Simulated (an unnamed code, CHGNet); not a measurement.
For BiOCl (P4/nmm, No. 129), the machine-learned potential CHGNet-r²SCAN (trained on r²SCAN data) gives:

| Property | Result |
|---|---|
| equilibrium lattice constant a | 3.952 Å |
| lattice parameter c | 7.249 Å |

Question: What does r²SCAN (plane waves, PAW; the unnamed code) give for the same quantities?

Answer: 
- lattice constant a: 3.894 Å (decreases by 1.5 %)
- lattice parameter c: 7.580 Å (goes up by 4.6 %)

Changes are worked out from the printed values.

Unless a cell is named, each level is at its own relaxed cell (CHGNet-r²SCAN 18.87, r²SCAN 19.15 Å³/atom).

Levels without +SOC leave out spin–orbit coupling, which shifts energies and cells of such heavy elements.

The unnamed code's density-functional and Hartree–Fock values are scalar-relativistic unless marked +SOC, with PAW data made under PBE.
